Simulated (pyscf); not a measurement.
H₂O (SMILES O) + HO–HfH(OH)–Cl (SMILES [OH][HfH]([OH])[Cl]) → HO–Hf(OH)(OH)–Cl (SMILES [OH][Hf]([OH])([OH])[Cl]) + H₂ (SMILES [H][H]) (four-centre exchange; singlet surface; H–O, H–Hf broken, Hf–O, H–H formed). Structures and frequencies: ωB97X-D3(BJ)/def2-SVP in PySCF. Energies in kcal/mol from the separated reactants.

| level | barrier | reaction energy |
|---|---|---|
| ωB97X-D3(BJ)/def2-TZVP | -5.9 | -36.7 |
| PBE/def2-TZVP | -7.5 | -34.9 |
| r²SCAN/def2-TZVP | -8.9 | -37.8 |
| PBE0-D3(BJ)/def2-TZVP | -6.5 | -34.6 |
| M06-2X/def2-TZVP | ___ | -37.5 |
| HF/def2-TZVP | ___ | ___ |

Question: Complete the blanks.

Answer: 
- M06-2X/def2-TZVP, barrier: -4.9
- HF/def2-TZVP, barrier: 10.2
- HF/def2-TZVP, reaction energy: -32.9

On the reactant side the descent ends in an adduct with a Hf–O contact, 16.9 kcal/mol under the separated species and 10.9 kcal/mol under the saddle at ωB97X-D3(BJ)/def2-TZVP. At ωB97X-D3(BJ)/def2-TZVP, PBE, r²SCAN, PBE0-D3(BJ), M06-2X the saddle lies under the separated reactants, which points to a path from their complex (located at ωB97X-D3(BJ) alone). What is counted as formed (Hf–O) is already present as a longer contact in the reactant adduct; forming that adduct is a step of its own. At the saddle there is also a short H–Hf contact that neither side keeps. One saddle was located; it need not be the lowest between these sides. Elements past Kr carry the def2 core potentials, without spin-orbit coupling.
